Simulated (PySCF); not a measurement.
**MgH (SMILES [MgH]): U-r2SCAN/ccECP-cc-pVTZ (core potential)**

Aim: the vertical ionisation energy of MgH at U-r2SCAN/ccECP-cc-pVTZ (core potential), from 2 runs. The job is set up through a Python script.

The results are computed with PySCF 2.14.0.

6 further runs of the same task are left out: 6 set aside as unsound or not needed.

## (1) The system as given

MgH has 2 atoms, charge 0, and is taken as a doublet. SMILES: `[MgH]`. The coordinates come from a PBE0-D4/def2-TZVP relaxation.

Bond lengths: Mg1–H2 1.743 Å.

## (2) A single-point energy at U-r2SCAN/ccECP-cc-pVTZ (core potential)

job.py reads:

```python
# [MgH]
from pyscf import gto, dft

mol = gto.Mole()
mol.atom = [
    ('Mg', (-0.742670, 0.243830, -0.385720)),
    ('H', (0.742670, -0.243830, 0.385720)),
]
mol.max_memory = 1860
mol.charge = 0
mol.spin = 1
mol.ecp = 'ccecp'
mol.verbose = 3
mol.basis = 'ccecp-cc-pvtz'
mol.build()

calc0 = dft.UKS(mol, xc='r2scan')
calc0.conv_tol = 1e-10
calc0.grids.level = 5
calc0.kernel()
if not calc0.converged:
    calc0 = calc0.newton().run(calc0.mo_coeff, calc0.mo_occ)

etot = calc0.e_tot
print('E = %.10f Eh' % etot)
```

The run is started by

```sh
OMP_NUM_THREADS=1 python job.py
```

The program printed:

```text
WARN: HOMO -0.13059556939043 >= LUMO -0.130595569390429

converged SCF energy = -1.37847904545008  <S^2> = 0.7581194  2S+1 = 2.008103
E = -1.3784790455 Eh
```

Run time: 5.4 s. Hardware: 1 thread of Arm Neoverse V1, shared host; peak memory 0.26 GiB.

## (3) The singlet cation, same level

job.py reads:

```python
from pyscf import gto, dft

mol = gto.Mole()
mol.atom = '''
Mg  -0.742670   0.243830  -0.385720
H    0.742670  -0.243830   0.385720
'''
mol.spin = 0
mol.max_memory = 1860
mol.ecp = {'Mg': 'ccecp', 'H': 'ccecp'}
mol.basis = 'ccecp-cc-pvtz'
mol.charge = 1
mol.verbose = 3
mol.build()

mf = dft.RKS(mol, xc='r2scan')
mf.conv_tol = 1e-10
mf.grids.level = 5
mf.kernel()
if not mf.converged:
    mf = mf.newton().run(mf.mo_coeff, mf.mo_occ)

e_tot = mf.e_tot
print('E(%s) = %.9f' % ('R2SCAN', e_tot))
```

The run is started by

```sh
OMP_NUM_THREADS=1 python job.py
```

The program printed:

```text
converged SCF energy = -1.11783721157899
E(R2SCAN) = -1.117837212
```

It took 2.9 s on 1 thread of Arm Neoverse V1, shared host; peak memory 0.25 GiB.

## (4) What came out

At U-r2SCAN/ccECP-cc-pVTZ (core potential):

```
                                          quantity        value
                         doublet MgH: total energy  -1.37848 Eh
                        doublet MgH: dipole moment       1.23 D
   doublet MgH: HOMO energy (highest over α and β)     -4.33 eV
    doublet MgH: LUMO energy (lowest over α and β)     -2.39 eV
                                 doublet MgH: ⟨S²⟩        0.758
                      singlet cation: total energy  -1.11784 Eh
                       singlet cation: HOMO energy    -13.22 eV
                       singlet cation: LUMO energy     -9.25 eV
                     singlet cation: HOMO–LUMO gap      3.97 eV
vertical ionisation energy (to the singlet cation)     7.092 eV
```

In words: Removing an electron at fixed nuclei costs 7.09 eV (684 kJ/mol). Only the singlet of the ionised species was computed; a triplet could lie lower.
